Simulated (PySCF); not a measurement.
**A series of derivatives of N#Cc1ccccc1**

Parent skeleton `[N:1]#[C:2][c:3]1[cH:4][cH:5][cH:6][cH:7][cH:8]1`; one hydrogen on atom 6 is replaced by X. Hydrogens on one atom are averaged.

PySCF calculation with GIAO PBE0/pcSseg-1 shieldings and geometry from GFN2-xTB; one computed conformer, gas phase, relativity neglected, equivalent nuclei averaged.

References, each an isolated molecule treated in the same way: NH3 for 15N (σref 267.73); TMS for 13C (σref 186.93) and 1H (σref 31.72).

Parent (X = H): N1 316.5, C2 124.5, C3 117.8, C4/C8 140.0, C5/C7 134.5, C6 137.7, H(C4)/H(C8) 8.00, H(C5)/H(C7) 7.78 ppm. Effects are Δδ = δ(X) − δ(H), positive for deshielding.

**Question.** Order these by the shift of C5/C7, most shielded first.
A. X = F
B. X = CH3
C. X = CHO

**Answer.** A (-12.0 ppm), B (+0.3 ppm), C (+2.4 ppm).

Experimental scales use liquid or dissolved standards, which lie at an offset from isolated NH3 (liquid NH3: subtract about 20 ppm). Unscaled 15N shifts of sp2 nitrogen often come out too high even then, by a few to some tens of ppm.

Time and hardware: 4 timed runs behind this (PBE0/pcSseg-1 NMR shielding; inputs of 13 to 16 atoms) took 26 to 78 s of wall time each, on one thread of various Arm Neoverse and Intel Xeon processors (where recorded). Some hosts were shared, so the times are rough.
